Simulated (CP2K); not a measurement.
**C4H5F (SMILES C=C=CCF): MNDO**

Aim: the energy difference between two shapes of C4H5F at MNDO, from 2 runs. 

Program for the calculation: CP2K 2026.2.

2 further runs of the same task are left out: 2 set aside as unsound or not needed.

## 1. The structure to begin with

C4H5F has 10 atoms, charge 0, and is taken as a singlet. As SMILES, `C=C=CCF`. The shape is that of a PBE0-D4/def2-TZVP optimisation. This is one conformer, not always the lowest.

Bond lengths: C1–C2 1.299 Å, C2–C3 1.302 Å, C3–C4 1.492 Å, C4–F5 1.387 Å, C1–H6 1.085 Å, C1–H7 1.085 Å, C3–H8 1.087 Å, C4–H9 1.095 Å, C4–H10 1.092 Å. Some angles: C1–C2–C3 179.2°, C2–C3–C4 123.0°, C3–C4–F5 110.2°, C2–C1–H6 121.0°, C2–C1–H7 121.2°, C2–C3–H8 119.8°, C4–C3–H8 117.2°, C3–C4–H9 110.9°, C3–C4–H10 111.0°, F5–C4–H9 106.9°.

## 2. Energy and forces at MNDO

File molecule.xyz:

```xyz
10

C      0.198200     1.242700     1.677000
C     -0.113600     0.304900     0.834600
C     -0.427100    -0.623200    -0.022400
C      0.077300    -0.635800    -1.426200
F      0.795900    -1.797000    -1.666300
H      1.062700     1.147400     2.325700
H     -0.397600     2.145700     1.759600
H     -1.091000    -1.431500     0.274800
H     -0.753400    -0.621800    -2.139300
H      0.731800     0.217700    -1.614600
```

File molecule.inp:

```
&FORCE_EVAL
  METHOD QS
  &DFT
    CHARGE 0
    MULTIPLICITY 1
    &QS
      METHOD MNDO
      EPS_DEFAULT 1.0E-10
      &SE
        &COULOMB
          CUTOFF [angstrom] 50
          RC_RANGE [angstrom] 0
        &END COULOMB
        &EXCHANGE
          CUTOFF [angstrom] 50
          RC_RANGE [angstrom] 0
        &END EXCHANGE
      &END SE
    &END QS
    &POISSON
      PERIODIC NONE
      POISSON_SOLVER ANALYTIC
    &END POISSON
    &SCF
      SCF_GUESS ATOMIC
      EPS_SCF 1.0E-07
      MAX_SCF 80
      ADDED_MOS 8
      &DIAGONALIZATION
        ALGORITHM STANDARD
      &END DIAGONALIZATION
      &MIXING
        METHOD DIRECT_P_MIXING
        ALPHA 0.4
      &END MIXING
    &END SCF
    &PRINT
      &MOMENTS
        PERIODIC F
        REFERENCE COM
        MAX_MOMENT 1
      &END MOMENTS
      &MO ON
        ENERGIES T
        OCCUPATION_NUMBERS T
        NDIGITS 6
        &EACH
          QS_SCF 0
        &END EACH
        ADD_LAST NUMERIC
      &END MO
      &HIRSHFELD OFF
      &END HIRSHFELD
    &END PRINT
  &END DFT
  &SUBSYS
    &CELL
      ABC [angstrom] 12.2 13.9 14.5
      PERIODIC NONE
    &END CELL
    &TOPOLOGY
      COORD_FILE_NAME molecule.xyz
      COORD_FILE_FORMAT XYZ
      &CENTER_COORDINATES
      &END CENTER_COORDINATES
    &END TOPOLOGY
  &END SUBSYS
  &PRINT
    &FORCES ON
    &END FORCES
  &END PRINT
&END FORCE_EVAL

&GLOBAL
  PROJECT molecule
  RUN_TYPE ENERGY_FORCE
  PRINT_LEVEL MEDIUM
&END GLOBAL
```

Run with:

```sh
$ OMP_NUM_THREADS=1 cp2k.psmp -i molecule.inp -o molecule.out
```

What it wrote:

```text
CP2K| version string:                                       CP2K version 2026.2
[...]
 GLOBAL| Method name                                                        CP2K
[...]
 GLOBAL| Run type                                                   ENERGY_FORCE
[...]
                             - Atoms:                                         10
[...]
                             - Spherical basis functions:                     25
[...]
 Number of electrons:                                                         28
[...]
     1 P_Mix/Diag. 0.40E+00    0.0     0.65181348       -31.1287410778 -3.11E+01
[...]
    20 DIIS/Diag.  0.28E-07    0.0     0.00000005       -38.9668971828 -1.14E-13
  *** SCF run converged in    20 steps ***
  Core-core repulsion energy [eV]:                           1933.63271234481977
  Core Hamiltonian energy [eV]:                             -1700.01317826624927
  Two-electron integral energy [eV]:                        -2587.92546203646680
  Electronic energy [eV]:                                   -2993.97590928448244
  Total energy [eV]:                                        -1060.34319693966290
  Atomic reference energy [eV]:                              1059.97547950989656
  Heat of formation [kcal/mol]:                                -8.47976604959921
[...]
 SE_DIPOLE| Moment [Debye]          0.97409370      -1.94465956      -0.74514033
 SE_DIPOLE| Derivative [a.u.]       0.00000000       0.00000000       0.00000000
 ENERGY| Total FORCE_EVAL ( QS ) energy [hartree]            -38.966897182782709
 FORCES| Atomic forces [hartree/bohr]
 FORCES|   Atom     x               y               z               |f|
 FORCES|      1  6.88865948E-04  1.78461894E-03  3.28106816E-03   3.79800070E-03
 FORCES|      2 -8.79393864E-04  2.08457079E-03  1.87691365E-03   2.93965539E-03
 FORCES|      3 -9.05302932E-03 -1.08031808E-03  1.28888465E-02   1.57875518E-02
 FORCES|      4  2.77472863E-02 -5.23636054E-02 -9.62160646E-03   6.00369417E-02
 FORCES|      5 -1.20424927E-02  2.38107695E-02  2.48449149E-03   2.67982662E-02
 FORCES|      6  2.35995297E-03  3.80055209E-03  4.49809695E-03   6.34400901E-03
 FORCES|      7  4.64449875E-04  4.98890440E-03  3.54300306E-03   6.13659119E-03
 FORCES|      8 -4.21223727E-03 -5.69316225E-03  4.00009980E-04   7.09331003E-03
 FORCES|      9 -1.65310728E-02  5.11739654E-03 -1.22481579E-02   2.12009785E-02
 FORCES|     10  1.14576709E-02  1.75502734E-02 -7.10266539E-03   2.21300288E-02
 FORCES| Sum    -8.32667268E-17  6.38378239E-16 -1.55431223E-15
 FORCES| Total atomic force                                       1.68236341E-15
[...]
```

Wall time 0.92 s (1 thread of Intel Xeon Platinum 8488C (Sapphire Rapids), shared host); peak memory 0.19 GiB.

## 3. The distorted shape, same level

File molecule.xyz:

```xyz
10

C      0.231297     1.278148     1.718498
C     -0.117008     0.274761     0.798017
C     -0.384735    -0.628901    -0.027622
C      0.117521    -0.670042    -1.428494
F      0.820038    -1.891114    -1.708490
H      1.087058     1.169040     2.285843
H     -0.369908     2.193469     1.830930
H     -1.095839    -1.512343     0.413508
H     -0.705944    -0.644785    -2.178798
H      0.717209     0.259633    -1.615093
```

File calc.inp:

```
&GLOBAL
  PROJECT calc
  RUN_TYPE ENERGY_FORCE
  PRINT_LEVEL MEDIUM
&END GLOBAL

&FORCE_EVAL
  METHOD Quickstep
  &DFT
    ! Quickstep
    &QS
      METHOD MNDO
      EPS_DEFAULT 1.0E-10
      &SE
        &COULOMB
          CUTOFF [angstrom] 50
          RC_RANGE [angstrom] 0
        &END COULOMB
        &EXCHANGE
          CUTOFF [angstrom] 50
          RC_RANGE [angstrom] 0
        &END EXCHANGE
      &END SE
    &END QS
    ! isolated system
    &POISSON
      PERIODIC NONE
      POISSON_SOLVER ANALYTIC
    &END POISSON
    ! self-consistent field
    &SCF
      SCF_GUESS ATOMIC
      EPS_SCF 1.0E-07
      MAX_SCF 80
      ADDED_MOS 8
      &DIAGONALIZATION
        ALGORITHM STANDARD
      &END DIAGONALIZATION
      &MIXING
        METHOD DIRECT_P_MIXING
        ALPHA 0.4
      &END MIXING
    &END SCF
    &PRINT
      &MOMENTS
        PERIODIC F
        REFERENCE COM
        MAX_MOMENT 1
      &END MOMENTS
      &MO ON
        ENERGIES T
        OCCUPATION_NUMBERS T
        NDIGITS 6
        &EACH
          QS_SCF 0
        &END EACH
        ADD_LAST NUMERIC
      &END MO
      &HIRSHFELD OFF
      &END HIRSHFELD
    &END PRINT
  &END DFT
  ! structure
  &SUBSYS
    &CELL
      ABC 12.2 14.1 14.5
      PERIODIC NONE
    &END CELL
    &TOPOLOGY
      COORD_FILE_NAME molecule.xyz
      COORD_FILE_FORMAT XYZ
      &CENTER_COORDINATES
      &END CENTER_COORDINATES
    &END TOPOLOGY
  &END SUBSYS
  &PRINT
    &FORCES ON
    &END FORCES
  &END PRINT
&END FORCE_EVAL
```

Run with:

```sh
$ OMP_NUM_THREADS=1 cp2k.psmp -i calc.inp -o calc.out
```

What it wrote:

```text
CP2K| version string:                                       CP2K version 2026.2
[...]
 GLOBAL| Method name                                                        CP2K
[...]
 GLOBAL| Run type                                                   ENERGY_FORCE
[...]
                             - Atoms:                                         10
[...]
                             - Spherical basis functions:                     25
[...]
 Number of electrons:                                                         28
[...]
     1 P_Mix/Diag. 0.40E+00    0.0     0.67992881       -31.2818090122 -3.13E+01
[...]
    21 DIIS/Diag.  0.32E-07    0.0     0.00000006       -38.9327024970 -2.13E-14
  *** SCF run converged in    21 steps ***
  Core-core repulsion energy [eV]:                           1900.00196829576453
  Core Hamiltonian energy [eV]:                             -1696.60998503986525
  Two-electron integral energy [eV]:                        -2525.60939095075537
  Electronic energy [eV]:                                   -2959.41468051524316
  Total energy [eV]:                                        -1059.41271221947841
  Atomic reference energy [eV]:                              1059.97547950989656
  Heat of formation [kcal/mol]:                                12.97772304713522
[...]
 SE_DIPOLE| Moment [Debye]          0.92558726      -2.13372006      -0.89174516
 SE_DIPOLE| Derivative [a.u.]       0.00000000       0.00000000       0.00000000
 ENERGY| Total FORCE_EVAL ( QS ) energy [hartree]            -38.932702497018525
 FORCES| Atomic forces [hartree/bohr]
 FORCES|   Atom     x               y               z               |f|
 FORCES|      1 -6.86401297E-02 -6.89294890E-02 -9.91174460E-02   1.38877680E-01
 FORCES|      2  4.63717711E-02  1.46902220E-01  1.30866744E-01   2.02130423E-01
 FORCES|      3 -5.94706252E-02 -1.03808882E-01 -5.93640336E-03   1.19784307E-01
 FORCES|      4  3.00640607E-02 -7.04249748E-02 -3.19319741E-02   8.29649070E-02
 FORCES|      5 -3.12022752E-02  7.63222504E-02  1.82654450E-02   8.44529121E-02
 FORCES|      6  3.57162330E-02 -2.36848336E-03  2.75420749E-02   4.51644208E-02
 FORCES|      7  5.87353564E-03 -1.11843185E-02 -1.33225418E-03   1.27028463E-02
 FORCES|      8  3.85362729E-02  4.34183064E-02 -3.37051501E-02   6.71284649E-02
 FORCES|      9 -6.88911240E-03  2.39351577E-03  3.37557508E-04   7.30087203E-03
 FORCES|     10  9.64026926E-03 -1.23201442E-02 -4.98859381E-03   1.64197080E-02
 FORCES| Sum    -2.77555756E-16  7.77156117E-16  6.38378239E-16
 FORCES| Total atomic force                                       1.04332910E-15
[...]
```

Wall time 0.94 s (1 thread of Intel Xeon Platinum 8488C (Sapphire Rapids), shared host); peak memory 0.19 GiB.

## 4. Outcome

At MNDO:

| quantity | value |
| --- | --- |
| first shape: total energy | -38.96690 Eh |
| first shape: dipole moment | 2.30 D |
| first shape: HOMO energy | -10.41 eV |
| first shape: LUMO energy | 0.59 eV |
| first shape: HOMO–LUMO gap | 11.00 eV |
| first shape: heat of formation at this unrelaxed shape | -8.5 kcal/mol |
| first shape: largest force on an atom | 3.087 eV/Å |
| distorted shape: total energy | -38.93270 Eh |
| distorted shape: dipole moment | 2.49 D |
| distorted shape: HOMO energy | -9.78 eV |
| distorted shape: LUMO energy | 0.31 eV |
| distorted shape: HOMO–LUMO gap | 10.09 eV |
| distorted shape: heat of formation at this unrelaxed shape | 13.0 kcal/mol |
| distorted shape: largest force on an atom | 10.394 eV/Å |
| energy change with the atoms displaced | 0.930 eV |

With the atoms displaced the energy rises by 0.93 eV (21.5 kcal/mol). The first shape isn't relaxed at this level, so the change isn't measured from a minimum. The largest force (first shape) is 3.09 eV/Å: the shape isn't a stationary point for this species at this level.
